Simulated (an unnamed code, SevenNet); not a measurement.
For C (R-3m, No. 166, 4 atoms in the primitive rhombohedral cell, while a and c are those of the larger hexagonal cell; start mp-2516584; another form than the element's usual one), the machine-learned potential SevenNet-0 (trained on PBE and PBE+U data) gives:

```
Property                Value
-------------------  --------
lattice parameter a   2.468 Å
lattice parameter c  24.543 Å
```

Question: What does PBE-D4 (unnamed code, plane waves, PAW) give for the same quantities?

Answer: 
- lattice constant a: 2.460 Å (drops by 0.3 %)
- lattice parameter c: 20.562 Å (shrinks by 16 %)

Changes are worked out from the printed values.

Unless a cell is named, each level is at its own relaxed cell (SevenNet-0 10.79, PBE-D4 8.98 Å³/atom).

Caveats: the crystal is a stack of flat graphene layers at both levels, which differ mainly in the spacing between layers (SevenNet-0's PBE training data have no dispersion correction, PBE-D4 has one); the relaxation could not lower the start's symmetry, so the cell can be a saddle point above a distorted one (SevenNet-0, PBE-D4). The unnamed code's density-functional and Hartree–Fock values are scalar-relativistic unless marked +SOC, with PAW data made under PBE.

A start named mp-… is a Materials Project structure, which need not be a measured phase.
